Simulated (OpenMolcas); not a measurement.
# CH5Si (SMILES C[SiH2]), step by step

Wanted: a single-point energy (doublet CH5Si, UHF/ANO-L-MB), then the energy (doublet CH5Si, CASSCF(3,3)/ANO-L-VTZP), then a single-point energy (doublet CH5Si, CASPT2[IPEA 0](3,3)/ANO-L-VTZP), then the energy (singlet CH5Si+, CASPT2[IPEA 0](2,3)/ANO-L-VTZP) of CH5Si. 

The calculation is run with OpenMolcas 26.06.

1 further run of the same task is left out (it didn't finish).

### Step 1. The structure to begin with

The species is CH5Si (7 atoms), meant as a doublet with charge 0. As SMILES, `C[SiH2]`. The shape is that of a PBE0-D4/def2-TZVP optimisation.

Bond lengths: C1–Si2 1.875 Å, C1–H3 1.094 Å, C1–H4 1.092 Å, C1–H5 1.092 Å, Si2–H6 1.491 Å, Si2–H7 1.490 Å. Angles: C1–Si2–H6 111.8°, C1–Si2–H7 111.8°, Si2–C1–H3 110.5°, Si2–C1–H4 110.8°, Si2–C1–H5 110.8°, H6–Si2–H7 109.5°, H3–C1–H4 108.1°, H3–C1–H5 108.2°, H4–C1–H5 108.3°.

### Step 2. The energy at UHF/ANO-L-MB (run 1)

File step1.inp:

```
&GATEWAY
  Coord
  7
  angstrom
  C       -0.122600      -0.803200       0.095200
  Si       0.176200       1.034800       0.314000
  H       -0.204800      -1.054900      -0.966600
  H        0.699200      -1.383300       0.519500
  H       -1.047100      -1.107700       0.589500
  H       -0.951500       1.846400      -0.225700
  H        1.450600       1.468000      -0.326000
  Basis
  ANO-L-MB
  Group
  NoSym

&SEWARD

&SCF
  UHF
  Spin
  2
  PrOrbitals
  1 1
```

Command:

```
$ export MOLCAS_MEM=1860
$ pymolcas step1.inp > step1.log
```

Log:

```text
--- Start Module: gateway ---
[...]
--- Stop Module: gateway /rc=_RC_ALL_IS_WELL_ ---
--- Start Module: seward ---
[...]
      Basis functions           19
--- Stop Module: seward /rc=_RC_ALL_IS_WELL_ ---
--- Start Module: scf ---
[...]
       Convergence after  11 Iterations
[...]
::    Total SCF energy                               -329.5093137418
[...]
      Total spin, S                                     0.5012802930
[...]
      Total electronic charge=   25.000000
      Total            charge=   -0.000000
[...]
      Dipole Moment (debye):
      Origin of the operator (angstrom)=    0.0756    0.4238    0.2114
                   X= -6.9400E-04               Y= -1.1666E-01               Z=  4.1810E-01           Total=  4.3407E-01
      Quadrupole Moment (debye*angstrom):
[...]
--- Stop Module: scf /rc=_RC_ALL_IS_WELL_ ---
[...]
```

Wall time 2.2 s (1 thread of Arm Neoverse V1, shared host); peak memory 0.37 GiB.

### Step 3. A single-point energy at CASSCF(3,3)/ANO-L-VTZP (RICD fitting) (run 2)

File step2.input:

```
>>> EXPORT MOLCAS_PRINT=2

&GATEWAY
  Coord
  7
  angstrom
  C       -0.122600      -0.803200       0.095200
  Si       0.176200       1.034800       0.314000
  H       -0.204800      -1.054900      -0.966600
  H        0.699200      -1.383300       0.519500
  H       -1.047100      -1.107700       0.589500
  H       -0.951500       1.846400      -0.225700
  H        1.450600       1.468000      -0.326000
  Basis = ANO-L-MB
  Group = NoSym

&SEWARD

&RASSCF
  FileOrb = $CurrDir/step1.UnaOrb
  Spin = 2
  Nactel = 3 0 0
  Inactive = 11
  Ras2 = 3
  OrbListing = Nothing
>>> COPY $Project.RunFile RUNFIL1
>>> COPY $Project.RasOrb INPORB

&GATEWAY
  Coord
  7
  angstrom
  C       -0.122600      -0.803200       0.095200
  Si       0.176200       1.034800       0.314000
  H       -0.204800      -1.054900      -0.966600
  H        0.699200      -1.383300       0.519500
  H       -1.047100      -1.107700       0.589500
  H       -0.951500       1.846400      -0.225700
  H        1.450600       1.468000      -0.326000
  Basis = ANO-L-VTZP
  Group = NoSym
  RICD

&SEWARD
>>> COPY $Project.RunFile RUNFIL2

&EXPBAS

&RASSCF
  FileOrb = $Project.ExpOrb
  Spin = 2
  Nactel = 3 0 0
  Inactive = 11
  Ras2 = 3
  OrbListing = Nothing
  OrbAppear = Compact
```

Command:

```
$ export MOLCAS_MEM=1860
$ pymolcas step2.input > step2.log
```

Log:

```text
--- Start Module: gateway ---
[...]
--- Stop Module: gateway /rc=_RC_ALL_IS_WELL_ ---
[...]
      Basis functions           19
[...]
      Number of active orbitals                  3
[...]
      Spin quantum number                      0.5
[...]
      Active orbitals                            3
[...]
      Number of CSFs                             8
[...]
      Number of root(s) required                 1
[...]
      Convergence after 14 iterations
[...]
      printout of CI-coefficients larger than  0.05 for root  1
      energy=    -329.519207
      conf/sym  111     Coeff  Weight
             1  2u0   0.99488 0.98980
             8  0u2   0.09136 0.00835
      Natural orbitals and occupation numbers for root  1
      sym 1:   1.980732   1.000208   0.019060
      ************************************************************************************************************************
      *                                                    Final results                                                     *
[...]
::    RASSCF root number  1 Total energy:   -329.51920693
[...]
      Basis functions          134
[...]
--- Start Module: expbas ---
[...]
--- Stop Module: expbas /rc=_RC_ALL_IS_WELL_ ---
--- Start Module: rasscf ---
[...]
      Convergence after 14 iterations
[...]
      Natural orbitals and occupation numbers for root  1
      sym 1:   1.983971   1.000239   0.015790
      ************************************************************************************************************************
      *                                                    Final results                                                     *
[...]
::    RASSCF root number  1 Total energy:   -329.71763389
[...]
      Total electronic charge=   25.000000
      Total            charge=   -0.000000
[...]
      Dipole Moment (debye):
      Origin of the operator (angstrom)=    0.0756    0.4238    0.2114
                   X= -1.4504E-01               Y= -8.8078E-01               Z= -1.5900E-01           Total=  9.0670E-01
      Quadrupole Moment (debye*angstrom):
[...]
--- Stop Module: rasscf /rc=_RC_ALL_IS_WELL_ ---
[...]
```

It took 18 s on 1 thread of Arm Neoverse V1, shared host; peak memory 0.37 GiB.

### Step 4. The energy at CASPT2[IPEA 0](3,3)/ANO-L-VTZP (RICD fitting, ipea shift 0 Eh, pt2 variant SS, sigma1 shift 0.2) (run 3)

File step3.inp:

```
>>> EXPORT MOLCAS_PRINT=2

&gateway
 coord
 7
 angstrom
 C       -0.122600      -0.803200       0.095200
 Si       0.176200       1.034800       0.314000
 H       -0.204800      -1.054900      -0.966600
 H        0.699200      -1.383300       0.519500
 H       -1.047100      -1.107700       0.589500
 H       -0.951500       1.846400      -0.225700
 H        1.450600       1.468000      -0.326000
 basis=ANO-L-VTZP
 group=NoSym
 ricd

&seward

&rasscf
 fileorb=$CurrDir/step2.RasOrb
 spin=2
 nactel=3 0 0
 inactive=11
 ras2=3
 orblisting=Nothing
 orbappear=Compact

&caspt2
 ipea=0
 sig1=0.2
```

Command:

```
$ export MOLCAS_MEM=1860
$ pymolcas step3.inp > step3.log
```

Log:

```text
--- Start Module: gateway ---
[...]
--- Stop Module: gateway /rc=_RC_ALL_IS_WELL_ ---
[...]
      Basis functions          134
[...]
--- Start Module: rasscf ---
[...]
      Number of active orbitals                  3
[...]
      Spin quantum number                      0.5
[...]
      Active orbitals                            3
[...]
      Number of CSFs                             8
[...]
      Number of root(s) required                 1
[...]
      Convergence after  4 iterations
[...]
      printout of CI-coefficients larger than  0.05 for root  1
      energy=    -329.717634
      conf/sym  111     Coeff  Weight
             1  2u0   0.99589 0.99180
             8  0u2   0.08526 0.00727
      Natural orbitals and occupation numbers for root  1
      sym 1:   1.983971   1.000239   0.015790
      ************************************************************************************************************************
      *                                                    Final results                                                     *
[...]
::    RASSCF root number  1 Total energy:   -329.71763389
[...]
      Total electronic charge=   25.000000
      Total            charge=   -0.000000
[...]
      Dipole Moment (debye):
      Origin of the operator (angstrom)=    0.0756    0.4238    0.2114
                   X= -1.4504E-01               Y= -8.8078E-01               Z= -1.5895E-01           Total=  9.0668E-01
      Quadrupole Moment (debye*angstrom):
[...]
--- Stop Module: rasscf /rc=_RC_ALL_IS_WELL_ ---
[...]
--- Start Module: caspt2 ---
[...]
      E2 (Variational):          -0.2929658596
      Total energy:            -330.0105997518
[...]
      Reference weight:           0.90344
[...]
::    CASPT2 Root  1     Total energy:   -330.01059975
[...]
--- Stop Module: caspt2 /rc=_RC_ALL_IS_WELL_ ---
[...]
```

Wall time 14 s (1 thread of Arm Neoverse V1, shared host); peak memory 0.2 GiB.

### Step 5. The singlet cation: a single-point energy at CASPT2[IPEA 0](2,3)/ANO-L-VTZP (RICD fitting, ipea shift 0 Eh, pt2 variant SS) (run 4)

File step4.inp:

```
>>> EXPORT MOLCAS_PRINT=2

&gateway
 coord
 7
 angstrom
 C       -0.122600      -0.803200       0.095200
 Si       0.176200       1.034800       0.314000
 H       -0.204800      -1.054900      -0.966600
 H        0.699200      -1.383300       0.519500
 H       -1.047100      -1.107700       0.589500
 H       -0.951500       1.846400      -0.225700
 H        1.450600       1.468000      -0.326000
 basis
 ANO-L-VTZP
 group
 NoSym
 ricd

&seward

&rasscf
 fileorb
 $CurrDir/step2.RasOrb
 spin
 1
 nactel
 2 0 0
 inactive
 11
 ras2
 3
 orblisting
 Nothing
 orbappear
 Compact

&caspt2
 ipea
 0
 imaginary
 0.2
```

Command:

```
$ export MOLCAS_MEM=1860
$ pymolcas step4.inp > step4.log
```

Log:

```text
--- Start Module: gateway ---
[...]
--- Stop Module: gateway /rc=_RC_ALL_IS_WELL_ ---
[...]
      Basis functions          134
[...]
--- Start Module: rasscf ---
[...]
      Number of active orbitals                  3
[...]
      Spin quantum number                      0.0
[...]
      Active orbitals                            3
[...]
      Number of CSFs                             6
[...]
      Number of root(s) required                 1
[...]
      Convergence after 20 iterations
[...]
      printout of CI-coefficients larger than  0.05 for root  1
      energy=    -329.438049
      conf/sym  111     Coeff  Weight
             1  200   0.99212 0.98431
             4  020  -0.05531 0.00306
             6  002  -0.11238 0.01263
      Natural orbitals and occupation numbers for root  1
      sym 1:   1.968622   0.006117   0.025261
      ************************************************************************************************************************
      *                                                    Final results                                                     *
[...]
::    RASSCF root number  1 Total energy:   -329.43804917
[...]
      Total electronic charge=   24.000000
      Total            charge=    1.000000
[...]
      Dipole Moment (debye):
      Origin of the operator (angstrom)=    0.0756    0.4238    0.2114
                   X=  2.3655E-01               Y=  1.1930E+00               Z=  1.1561E+00           Total=  1.6780E+00
      Center of Charge (angstrom)
[...]
--- Stop Module: rasscf /rc=_RC_ALL_IS_WELL_ ---
[...]
--- Start Module: caspt2 ---
[...]
      E2 (Variational):          -0.2715576299
      Total energy:            -329.7096068015
[...]
      Reference weight:           0.91495
[...]
::    CASPT2 Root  1     Total energy:   -329.70960680
[...]
--- Stop Module: caspt2 /rc=_RC_ALL_IS_WELL_ ---
[...]
```

Wall time 23 s (1 thread of Arm Neoverse V1, shared host); peak memory 0.2 GiB.

### Step 6. Summary of results

| quantity | value |
| --- | --- |
| run 1, UHF/ANO-L-MB: total energy | -329.50931 Eh |
| run 1, UHF/ANO-L-MB: dipole moment | 0.43 D |
| run 1, UHF/ANO-L-MB: HOMO energy (highest over α and β) | -10.03 eV |
| run 1, UHF/ANO-L-MB: LUMO energy (lowest over α and β) | 0.12 eV |
| run 1, UHF/ANO-L-MB: ⟨S²⟩ | 0.753 |
| run 2, CASSCF(3,3)/ANO-L-VTZP: total energy | -329.71763 Eh |
| run 2, CASSCF(3,3)/ANO-L-VTZP: dipole moment (CASSCF density) | 0.91 D |
| run 3, CASPT2[IPEA 0](3,3)/ANO-L-VTZP: total energy | -330.01060 Eh |
| run 3, CASPT2[IPEA 0](3,3)/ANO-L-VTZP: dipole moment (CASSCF density) | 0.91 D |
| singlet cation: total energy | -329.70961 Eh |

What this shows: Mulliken charges (run 1, UHF/ANO-L-MB) run from -1.00 on C1 to +0.45 on Si2; they depend strongly on the basis. Mulliken charges (run 2, CASSCF(3,3)/ANO-L-VTZP) run from -0.94 on C1 to +0.31 on H5; they depend strongly on the basis. Mulliken charges (run 3, CASPT2[IPEA 0](3,3)/ANO-L-VTZP) of the CASSCF density run from -0.94 on C1 to +0.31 on H5; they depend strongly on the basis.
